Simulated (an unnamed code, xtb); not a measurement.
Species: C₂H₅O₂ (charge +1, singlet). It need not be the lowest isomer of its formula. SMILES: CC(O)=[OH+]
Geometry from a B3LYP-D3(BJ)/def2-TZVP (unnamed code) optimisation:
```
C
O 1 1.2749
H 2 0.9794 1 113.93
O 1 1.2853 2 116.78 3 0.50
H 4 0.9742 1 114.63 2 179.86
C 1 1.4727 2 118.87 3 -178.47
H 6 1.0867 1 110.43 2 -15.17
H 6 1.0914 7 110.83 1 122.90
H 6 1.0966 7 108.90 8 118.64
```
Charge +1, spin multiplicity 1.

Harmonic wavenumbers from GFN2-xTB (xtb, at its own minimum), cm⁻¹: -67, 416, 519, 535, 648, 740, 918, 983, 998, 1075, 1102, 1330, 1362, 1396, 1474, 1524, 2968, 3002, 3063, 3283, 3354.

Give the harmonic wavenumbers at B3LYP-D3(BJ)/def2-TZVP (unnamed code, finite differences of forces, unscaled).

36, 435, 547, 569, 629, 757, 895, 1036, 1068, 1183, 1207, 1395, 1435, 1467, 1555, 1639, 3031, 3101, 3168, 3620, 3689 cm⁻¹. Zero-point energy 46.4 kcal/mol.
